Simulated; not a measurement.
**C4H9N (cyclobutylamine): B3LYP/6-31G(d) (spherical functions)**

Aim: the vertical ionisation energy of C4H9N (cyclobutylamine) at B3LYP/6-31G* (spherical functions), from 2 runs. 

The calculation is run with an electronic-structure code.

34 further runs of the same task are left out: 34 set aside as unsound or not needed. Runs told in other sessions of the task aren't counted.

## 1. Starting point

C4H9N has 14 atoms, charge 0, and is taken as a singlet. SMILES: `NC1CCC1`. Geometry: relaxed at PBE0-D4/def2-TZVP. This is one conformer, not always the lowest.

Bond lengths: N1–C2 1.446 Å, C2–C3 1.537 Å, C3–C4 1.540 Å, C2–C5 1.537 Å, C4–C5 1.540 Å, N1–H6 1.014 Å, N1–H7 1.014 Å, C2–H8 1.101 Å, C3–H9 1.092 Å, C3–H10 1.093 Å, C4–H11 1.092 Å, C4–H12 1.090 Å, C5–H13 1.092 Å, C5–H14 1.093 Å. Some angles: N1–C2–C3 116.8°, N1–C2–C5 116.8°, C3–C2–C5 88.2°, C2–C3–C4 88.2°, C3–C4–C5 88.0°, C2–C5–C4 88.2°, N1–C2–H8 113.8°, C3–C2–H8 109.2°, C5–C2–H8 109.2°, C2–N1–H6 110.4°.

## 2. A single-point energy at B3LYP/6-31G(d) (spherical functions)

The input, molecule.yaml:

```yaml
crystal:
  periodic: [false, false, false]
  atoms:
    - {symbol: "N", position_ang: [-1.210760, 0.379800, 1.437880]}
    - {symbol: C, position_ang: [-0.595880, -0.218410, 0.273490]}
    - {symbol: C, position_ang: [0.882920, -0.619240, 0.398220]}
    - {symbol: C, position_ang: [1.095800, -0.094430, -1.034250]}
    - {symbol: C, position_ang: [-0.192190, 0.733180, -0.864300]}
    - {symbol: H, position_ang: [-2.139910, 0.717190, 1.212490]}
    - {symbol: H, position_ang: [-1.323230, -0.310580, 2.171820]}
    - {symbol: H, position_ang: [-1.165090, -1.062820, -0.146330]}
    - {symbol: H, position_ang: [1.120740, -1.662550, 0.613560]}
    - {symbol: H, position_ang: [1.373900, 0.023910, 1.132330]}
    - {symbol: H, position_ang: [0.973650, -0.885210, -1.777340]}
    - {symbol: H, position_ang: [2.020620, 0.442300, -1.246860]}
    - {symbol: H, position_ang: [-0.864700, 0.835020, -1.717980]}
    - {symbol: H, position_ang: [0.024130, 1.721840, -0.452720]}
basis:
  gaussian:
    orbitals: 6-31G_st_-spherical.json
hamiltonian:
  xc: {name: B3LYP}
accuracy: high
output: {orbitals: {seedname: orbitals}}
```

The basis set 6-31G* is read from a file made from the Basis Set Exchange's data (not shown).

On the command line:

```
$ dft run molecule.yaml --threads 1 --pin off --max-ram 3480MiB --events-out events.jsonl --progress --plain --runs-dir runs
```

Log:

```text
Warning: RAYON_NUM_THREADS=1 ignored (pool sized by the plan → 1); use --threads N
Functional definition: B3LYP
  name "B3LYP"
  parameter a0 = 0.2
  parameter ax = 0.72
  parameter ac = 0.81
  exchange = (1 - a0 - ax)*slater_x + ax*b88_x + a0*exact_x
  correlation = (1 - ac)*vwn_rpa_c + ac*lyp_c
2294 factors; integrals over basis functions are off by at most 3.3e-9 eV
mean field evaluation 1: about -5774.5688 eV, gradient 6.2e1 eV
mean field evaluation 2: about -5768.7548 eV, gradient 8.0e1 eV
mean field evaluation 4: about -5783.5665 eV, gradient 2.0e0 eV
mean field evaluation 8: about -5783.8799 eV, gradient 2.5e-1 eV
mean field evaluation 16: about -5783.8800 eV, gradient 5.1e-5 eV
mean field -5783.88004046 eV, -212.5536710323 hartree, gradient 3.9e-8 eV, S^2 0.000000; 0 other end points of the search recorded, 0 dependent functions left out
reference -5783.88007700 eV, -212.5536723751 hartree; 20, 20 occupied and 68, 68 virtual orbitals, 2294 factors
Total energy: -5783.88007700 eV, -212.5536723751 hartree
```

Wall time 4.8 s (1 thread of AMD EPYC 9R45 (Zen 5), shared host); peak memory 0.34 GiB.

## 3. The doublet cation

Edit molecule.yaml of step 2 so:

```diff
@@ -3,3 +3,3 @@
   atoms:
-    - {symbol: "N", position_ang: [-1.210760, 0.379800, 1.437880]}
+    - {symbol: N, position_ang: [-1.210760, 0.379800, 1.437880]}
     - {symbol: C, position_ang: [-0.595880, -0.218410, 0.273490]}
@@ -18,6 +18,6 @@
 basis:
-  gaussian:
-    orbitals: 6-31G_st_-spherical.json
-hamiltonian:
-  xc: {name: B3LYP}
+  gaussian: {orbitals: 6-31G_st_-spherical.json}
+total_charge: 1
+magnetization: {spin_polarized: true, initial_magnetization: 1}
+hamiltonian: {xc: {name: B3LYP}}
 accuracy: high
```

The basis set 6-31G* is read from a file made from the Basis Set Exchange's data (not shown).

On the command line:

```
$ dft run molecule.yaml --threads 1 --pin off --max-ram 3480MiB --events-out events.jsonl --progress --plain --runs-dir runs
```

Log (excerpt; [...] marks lines left out):

```text
Warning: RAYON_NUM_THREADS=1 ignored (pool sized by the plan → 1); use --threads N
[... 7 set-up lines as earlier in the session ...]
2294 factors; integrals over basis functions are off by at most 3.3e-9 eV
mean field evaluation 1: about -5761.7750 eV, gradient 5.1e1 eV
mean field evaluation 2: about -5750.8142 eV, gradient 6.8e1 eV
mean field evaluation 4: about -5774.6115 eV, gradient 4.6e0 eV
mean field evaluation 8: about -5775.0180 eV, gradient 1.7e-1 eV
mean field evaluation 16: about -5775.0182 eV, gradient 2.7e-4 eV
mean field evaluation 32: about -5773.8610 eV, gradient 1.0e1 eV
mean field -5775.01816392 eV, -212.2280030761 hartree, gradient 2.0e-8 eV, S^2 0.753384; 2 other end points of the search recorded, 0 dependent functions left out
reference -5775.01819809 eV, -212.2280043320 hartree; 20, 19 occupied and 68, 69 virtual orbitals, 2294 factors
Total energy: -5775.01819809 eV, -212.2280043320 hartree
```

It took 8.7 s on 1 thread of AMD EPYC 9R45 (Zen 5), shared host; peak memory 0.47 GiB.

## 4. What came out

At B3LYP/6-31G* (spherical functions):

```
                                          quantity          value
                       singlet C4H9N: total energy  -212.55367 Eh
                        singlet C4H9N: HOMO energy       -6.13 eV
                        singlet C4H9N: LUMO energy        2.34 eV
                      singlet C4H9N: HOMO–LUMO gap        8.46 eV
                      doublet cation: total energy  -212.22800 Eh
doublet cation: HOMO energy (highest over α and β)      -13.77 eV
 doublet cation: LUMO energy (lowest over α and β)      -11.47 eV
                              doublet cation: ⟨S²⟩          0.753
vertical ionisation energy (to the doublet cation)       8.862 eV
```

**Reading.** Removing an electron at fixed nuclei costs 8.86 eV (204 kcal/mol). The negative HOMO energy of the first species, 6.13 eV, lies 2.73 eV below that difference.
